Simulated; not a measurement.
`COCCS`. The species carries charge 0 and has multiplicity 1.

```xyz
13

C     0.391   -1.249   -1.471
O     0.101   -0.806   -0.175
C     0.323    0.569   -0.013
C    -0.104    0.969    1.377
S    -1.883    0.798    1.663
H     1.445   -1.077   -1.729
H    -0.236   -0.742   -2.218
H     0.190   -2.320   -1.506
H     1.394    0.797   -0.149
H    -0.244    1.142   -0.761
H     0.119    2.025    1.539
H     0.449    0.391    2.121
H    -1.947   -0.498    1.322
```

What are the harmonic wavenumbers in cm⁻¹ at PBE0-D4/def2-TZVP (finite differences of forces, unscaled)? (Best estimate.)

The calculation gave: 83, 129, 215, 241, 287, 327, 506, 691, 752, 916, 1001, 1059, 1076, 1178, 1188, 1211, 1244, 1281, 1321, 1411, 1451, 1471, 1481, 1492, 1510, 2720, 2968, 2993, 3014, 3044, 3081, 3134, 3139.

Is this a minimum?

Yes, all 33 modes are real.

Give the ideal-gas thermochemistry at 298.15 K and 1 bar (rigid rotor, harmonic oscillator; point group C1, symmetry number 1).

Zero-point energy 284.8 kJ/mol; H(298) − E = 305.2 kJ/mol; entropy 340.8 J/(mol·K), of which translation 165.3, rotation 111.8, vibration 63.7; G(298) − E = 203.6 kJ/mol. Modes under 100 cm⁻¹ are hindered rotations or soft bends, so the harmonic entropy is rough.

Rotational constants (cm⁻¹)?

0.321, 0.06391, 0.05695.

Wall-clock times of runs on this molecule (13 atoms): PBE0-D4/def2-TZVP relaxation, 18 s; PBE0-D4/def2-TZVP vibrational analysis, 2.2 min. They ran on 4 threads of Intel Xeon 6975P-C. The hosts were shared with other jobs. The program was a development build.
